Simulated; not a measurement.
# Strength of the C–O bond: C4H6O → CH3O + C3H3

Species: C4H6O `C#CCOC`, singlet; CH3O `C[O]`, doublet; C3H3 (propargyl radical) `[CH]=C=C`, doublet. 

Shapes, held fixed at every level: PBE0-D4/def2-TZVP. Flexible molecules stand in one conformer, not always the lowest. Programs: an electronic-structure code. The zero-point and thermal change to 298 K, harmonic and unscaled (PBE0-D4/def2-TZVP), is -25.8 kJ/mol.

Estimate ΔH(298 K) of this reaction.

B2PLYP/def2-TZVPP gives ΔH(298 K) = +277.3 kJ/mol; the levels span +133.5 to +285.9. The median of the levels is +248.3. Hartree–Fock misses the correlation of the pair that is broken and comes out low. No measured value is set beside it here. Spin contamination: C3H3 (⟨S²⟩ up to 0.96). Open shells run unrestricted unless RO is named. Core time is wall time times threads, on shared x86 and Arm servers, and rough.

```csv
level,kind,ΔH(298 K) (kJ/mol),core time (sum over the molecules)
HF/def2-TZVPP,Hartree–Fock,+133.5,–
r2SCAN-D4/def2-TZVPP,meta-GGA,+245.2,33 s
BHLYP-D4/def2-TZVPP,global hybrid,+248.3,19 s
PBE0-D4/def2-TZVPP,global hybrid,+268.9,18 s
r2SCAN0-D4/def2-TZVPP,global hybrid,+243.9,32 s
wB97X-V/def2-TZVPP,range-separated hybrid,+285.9,52 s
B2PLYP/def2-TZVPP,double hybrid,+277.3,29 s
```

Cost: 24 timed runs behind this (inputs of 5 to 11 atoms) took 0.75 s to 2 min of wall time each (median 3.7 s), on 2 to 4 threads of Arm Neoverse V1 or Arm Neoverse V2 (where recorded). Some hosts were shared with other jobs. The program was a development build.
